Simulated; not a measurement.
Program: an electronic-structure code.

Input file:

```yaml
crystal:
  periodic: [false, false, false]
  atoms:
    - { symbol: H, position_ang: [0.72897, -1.045615, 1.077721] }
    - { symbol: Si, position_ang: [-0.297421, -0.484584, 0.128739] }
    - { symbol: C, position_ang: [0.46001, -0.324789, -1.599885] }
    - { symbol: C, position_ang: [-0.91451, 1.183684, 0.779465] }
    - { symbol: H, position_ang: [2.738354, -1.594814, 2.665942] }
    - { symbol: H, position_ang: [-1.442661, -1.461437, 0.08637] }
    - { symbol: H, position_ang: [1.318937, 0.367907, -1.591572] }
    - { symbol: H, position_ang: [0.816332, -1.300885, -1.96985] }
    - { symbol: H, position_ang: [-0.279384, 0.061606, -2.322193] }
    - { symbol: H, position_ang: [-0.087738, 1.911504, 0.84534] }
    - { symbol: H, position_ang: [-1.354738, 1.080074, 1.785469] }
    - { symbol: H, position_ang: [-1.686251, 1.607447, 0.114253] }
magnetization:
  spin_polarized: true
  initial_magnetization: 1
basis:
  gaussian: { orbitals: "6-31G*" }
hamiltonian:
  xc: pbe
  dispersion: d4
neb:
  order_check: false
  images: 5
  f_tol: 0.03
  max_iterations: 8
  max_displacement: 0.5
  optimiser: lbfgs
  final_atoms:
    - { symbol: H, position_ang: [1.88740663, -1.32340804, 1.99778335] }
    - { symbol: Si, position_ang: [-0.51092583, -0.50202309, -0.00085538] }
    - { symbol: C, position_ang: [0.38705945, -0.32296417, -1.66624535] }
    - { symbol: C, position_ang: [-0.98155499, 1.18184446, 0.74412109] }
    - { symbol: H, position_ang: [2.49043673, -1.41600299, 2.43990643] }
    - { symbol: H, position_ang: [-1.74391818, -1.36042045, -0.16513926] }
    - { symbol: H, position_ang: [1.31753383, 0.25835491, -1.55432904] }
    - { symbol: H, position_ang: [0.64982585, -1.30929865, -2.08285613] }
    - { symbol: H, position_ang: [-0.25385555, 0.19805092, -2.40178338] }
    - { symbol: H, position_ang: [-0.08667584, 1.80328718, 0.91555405] }
    - { symbol: H, position_ang: [-1.49954658, 1.05730473, 1.70939985] }
    - { symbol: H, position_ang: [-1.65588552, 1.73537319, 0.06424276] }
  initial_path:
    images:
      - { positions_ang: [[0.72897, -1.045615, 1.077721], [-0.297421, -0.484584, 0.128739], [0.46001, -0.324789, -1.599885], [-0.91451, 1.183684, 0.779465], [2.738354, -1.594814, 2.665942], [-1.442661, -1.461437, 0.08637], [1.318937, 0.367907, -1.591572], [0.816332, -1.300885, -1.96985], [-0.279384, 0.061606, -2.322193], [-0.087738, 1.911504, 0.84534], [-1.354738, 1.080074, 1.785469], [-1.686251, 1.607447, 0.114253]] }
      - { positions_ang: [[0.85303131, -1.03816484, 1.15474782], [-0.29785358, -0.50304342, 0.13805196], [0.47798137, -0.33764617, -1.58373206], [-0.89722465, 1.16975114, 0.79883136], [2.44237344, -1.4655438, 2.41391374], [-1.42980554, -1.47461525, 0.09934365], [1.33333374, 0.35050738, -1.56846892], [0.83533244, -1.30761492, -1.95217043], [-0.25003495, 0.04896737, -2.30956139], [-0.07379972, 1.89369468, 0.84956707], [-1.31711361, 1.06982302, 1.80715591], [-1.67632025, 1.59398279, 0.15212031]] }
      - { positions_ang: [[0.97709262, -1.03071468, 1.23177463], [-0.29828616, -0.52150283, 0.14736492], [0.49595273, -0.35050333, -1.56757913], [-0.87993929, 1.15581829, 0.81819772], [2.14639289, -1.3362736, 2.16188549], [-1.41695007, -1.48779349, 0.1123173], [1.34773048, 0.33310776, -1.54536585], [0.85433289, -1.31434484, -1.93449086], [-0.22068591, 0.03632874, -2.29692978], [-0.05986145, 1.87588536, 0.85379414], [-1.27948923, 1.05957204, 1.82884281], [-1.66638949, 1.58051859, 0.18998761]] }
      - { positions_ang: [[1.10115393, -1.02326451, 1.30880145], [-0.29871875, -0.53996225, 0.15667787], [0.5139241, -0.3633605, -1.55142619], [-0.86265394, 1.14188543, 0.83756409], [1.85041233, -1.2070034, 1.90985723], [-1.40409461, -1.50097174, 0.12529094], [1.36212722, 0.31570814, -1.52226277], [0.87333333, -1.32107477, -1.9168113], [-0.19133686, 0.02369011, -2.28429818], [-0.04592317, 1.85807604, 0.85802122], [-1.24186484, 1.04932107, 1.85052972], [-1.65645874, 1.56705438, 0.22785492]] }
      - { positions_ang: [[1.36323816, -1.12331236, 1.53846208], [-0.36945444, -0.52731586, 0.10416679], [0.47163588, -0.34989505, -1.58969925], [-0.90228762, 1.15520511, 0.80641642], [2.0637538, -1.27666993, 2.0865403], [-1.51736913, -1.45412131, 0.02848088], [1.34726276, 0.29659039, -1.53295153], [0.79883084, -1.31714939, -1.97215957], [-0.21217642, 0.08181038, -2.32345991], [-0.0595074, 1.83981308, 0.87719883], [-1.32775875, 1.05198229, 1.80348643], [-1.65626766, 1.62316065, 0.17331753]] }
      - { positions_ang: [[1.6253224, -1.2233602, 1.76812272], [-0.44019014, -0.51466947, 0.05165571], [0.42934766, -0.33642961, -1.6279723], [-0.94192131, 1.16852479, 0.77526875], [2.27709526, -1.34633646, 2.26322336], [-1.63064366, -1.40727088, -0.06832919], [1.3323983, 0.27747265, -1.54364028], [0.72432834, -1.31322402, -2.02750785], [-0.23301598, 0.13993065, -2.36262165], [-0.07309162, 1.82155013, 0.89637644], [-1.41365267, 1.05464351, 1.75644314], [-1.65607659, 1.67926692, 0.11878015]] }
      - { positions_ang: [[1.88740663, -1.32340804, 1.99778335], [-0.51092583, -0.50202309, -0.00085538], [0.38705945, -0.32296417, -1.66624535], [-0.98155499, 1.18184446, 0.74412109], [2.49043673, -1.41600299, 2.43990643], [-1.74391818, -1.36042045, -0.16513926], [1.31753383, 0.25835491, -1.55432904], [0.64982585, -1.30929865, -2.08285613], [-0.25385555, 0.19805092, -2.40178338], [-0.08667584, 1.80328718, 0.91555405], [-1.49954658, 1.05730473, 1.70939985], [-1.65588552, 1.73537319, 0.06424276]] }
  n_images: 5
```

Run as:

```bash
$ dft run input.yaml --threads 2 --pin off --max-ram 3072MiB --backend cpu --events-out ev --progress --plain --runs-dir out
```

Q: What does the program answer?

A: The program refused the input.

```
Error: YAML parse error: error: line 53 column 3: unknown field `n_images`, expected one of images, spring, climbing, order_check, relax_end_points, f_tol, exx_force_gate, max_iterations, max_displacement, density_extrapolation, optimiser, initial_path, freeze_fraction, magnetization_jump, magnetization_bend, levels_near_fermi, parallel_images, constraints, final_atoms
  --> <input>:53:3
   |
51 |       - { positions_ang: [[1.6253224, -1.2233602, 1.76812272], [-0.…
52 |       - { positions_ang: [[1.88740663, -1.32340804, 1.99778335], [-…
53 |   n_images: 5
   |   ^ unknown field `n_images`, expected one of images, spring, climbing, order_check, relax_end_points, f_tol, exx_force_gate, max_iterations, max_displacement, density_extrapolation, optimiser, initial_path, freeze_fraction, magnetization_jump, magnetization_bend, levels_near_fermi, parallel_images, constraints, final_atoms
```

Run time: the PBE-D4/6-31G* path search behind this (12 atoms in its input) lasted 0.03 s of wall time on 2 threads of Intel Xeon Platinum 8259CL (Skylake/Cascade Lake). The host was shared with other jobs. The program was a development build.
